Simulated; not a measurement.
An input meant for the cluster SiO₂ (charge 0, singlet).

```yaml
crystal:
  periodic: [false, false, false]
  atoms:
    - {symbol: Si, position_ang: [-0.000001, -0.000007, -0.000030]}
    - {symbol: O, position_ang: [-1.346660, -0.667560, 0.090027]}
    - {symbol: O, position_ang: [1.346650, 0.667568, -0.089997]}
basis:
  gaussian: {orbitals: def2-TZVP}
magnetization: {spin_polarized: true, initial_magnetization: 6}
hamiltonian: {xc: {name: revPBE0}, dispersion: d3bj}
scf: {omitted_lower_state_checks: [starts]}
output: {forces: true}
```

```sh
$ dft run in.yaml --threads 4 --pin off --events-out ev --progress --plain --max-ram 3916MiB
```

It prints (some lines left out):

```
Functional definition: revPBE0
570 factors; their error is unknown
mean field evaluation 1: about -11952.9116 eV, gradient 1.4e1 eV
mean field evaluation 2: about -11953.4879 eV, gradient 7.9e0 eV
mean field evaluation 4: about -11953.7026 eV, gradient 7.1e-1 eV
mean field evaluation 8: about -11953.7492 eV, gradient 1.0e-2 eV
mean field evaluation 16: about -11953.7492 eV, gradient 2.3e-5 eV
mean field -11953.74917345 eV, -439.2921795819 hartree, gradient 1.5e-9 eV, S^2 12.009153; 0 other end points of the search recorded, 0 dependent functions left out
reference -11953.74920450 eV, -439.2921807230 hartree; 18, 12 occupied and 81, 87 virtual orbitals, 570 factors
Total energy: -11953.83623685 eV, -439.2953791030 hartree
Atom 0 at    -0.000001    -0.000007    -0.000030 Å, force     0.000037    -0.000156    -0.000603 eV/Å
Atom 1 at    -1.346660    -0.667560     0.090027 Å, force   -13.533953    -6.708966     0.904926 eV/Å
Atom 2 at     1.346650     0.667568    -0.089997 Å, force    13.533916     6.709122    -0.904322 eV/Å
Dipole moment:     0.000001    -0.000002    -0.000009 e Å
Checks for a lower state left out: starts
```

In this input the spin is set far too high (6 unpaired electrons typed, 0 in the singlet as meant). The run converged. The result belongs to that input, not to the species as meant.

Cost: the run behind this (3 atoms in its input) took 6 s on 4 threads of AMD EPYC 7B13. The host was shared, and the program was a development build.
